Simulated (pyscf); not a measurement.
This saddle point was located with ωB97X-D3(BJ)/def2-SVP in PySCF.

```xyz
8

N     -0.0881     0.3445    -1.1591
Si    -0.1621    -0.7885     0.1392
Cl    -0.4013     0.1753     2.3603
H      0.7408     0.9159    -1.2893
H     -0.9233     0.8461    -1.4444
H      1.1099    -1.5646     0.1747
H     -1.3577    -1.6581    -0.0500
H     -0.5479     0.7176     3.7422
```
Charge 0, spin multiplicity 2.

Surface: doublet, charge 0. Lowest wavenumbers (cm⁻¹): 720i, 117, 221, 276, 366.

Problem. Name the species on either side of this saddle.

Solution. H₂N–SiH₂–Cl (SMILES N[SiH2]Cl) + H• (SMILES [H]) <-> H₂N–SiH₂• (SMILES N[SiH2]) + HCl (SMILES Cl), an atom transfer read from left to right: Cl–Si broken and Cl–H formed. At ωB97M-D3(BJ)/def2-TZVP it lies +23.4 kcal/mol from the left side and +13.1 kcal/mol from the right (each side as separated species at their lowest minima found). The same reactants have a lower exit, to H₂N–SiH•–Cl + H₂ (barrier +5.2 kcal/mol at ωB97M-D3(BJ)/def2-TZVP, against +23.4 kcal/mol here). Another saddle between the same species, by other bonds, lies lower (15.5 kcal/mol against 23.4 kcal/mol at ωB97M-D3(BJ)/def2-TZVP). The angle at the transferred Cl is 178°.
